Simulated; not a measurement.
The input, for the program:

```yaml
crystal:
  periodic: [false, false, false]
  atoms:
    - {symbol: C, position_ang: [0.026954, -0.055529, 0.056026]}
    - {symbol: H, position_ang: [0.391604, 0.694463, 0.804006]}
    - {symbol: H, position_ang: [-0.347245, -0.800573, 0.804234]}
    - {symbol: H, position_ang: [-0.764268, 1.574493, -1.588603]}
    - {symbol: H, position_ang: [0.398724, -0.806701, -0.687250]}
basis:
  gaussian: {orbitals: 6-31G}
total_charge: 1
magnetization: {spin_polarized: false, initial_magnetization: 1}
correlation: {method: sc_nevpt2, electrons: outside_noble_gas, active_space: {window: {electrons: 7, orbitals: 5}}}
nroots: 3
output: {forces: true}
```

```sh
$ dft run in.yaml --threads 1 --pin off --events-out ev --progress --plain --max-ram 2393MiB
```

(1) One thing in this input was set wrong on purpose, beside settings that are merely unusual. What is the gravest fault, and what does the program do?

Results:

(1) Unknown input key. How the run ends: refused.
```
Error: YAML parse error: error: line 14 column 1: unknown field `nroots`, expected one of crystal, accuracy, basis, kpoints, hamiltonian, magnetization, projection, total_charge, correlation, batch, efield, external_charges, scf, relax, neb, saddle, md, ramp, phonons, dielectric, real_time, elastic, magnetic_configurations, gw, evaluate, workflow, output, checkpoint, execution
  --> <input>:14:1
   |
12 | magnetization: {spin_polarized: false, initial_magnetization: 1}
13 | correlation: {method: sc_nevpt2, electrons: outside_noble_gas, ac…
14 | nroots: 3
   | ^ unknown field `nroots`, expected one of crystal, accuracy, basis, kpoints, hamiltonian, magnetization, projection, total_charge, correlation, batch, efield, external_charges, scf, relax, neb, saddle, md, ramp, phonons, dielectric, real_time, elastic, magnetic_configurations, gw, evaluate, workflow, output, checkpoint, execution
15 | output: {forces: true}
   |
```

Timing: a run of the calculation behind this (5 atoms in its input) lasted 0.04 s of wall time on one thread of Arm Neoverse V1. The host was shared, and the program was a development build.
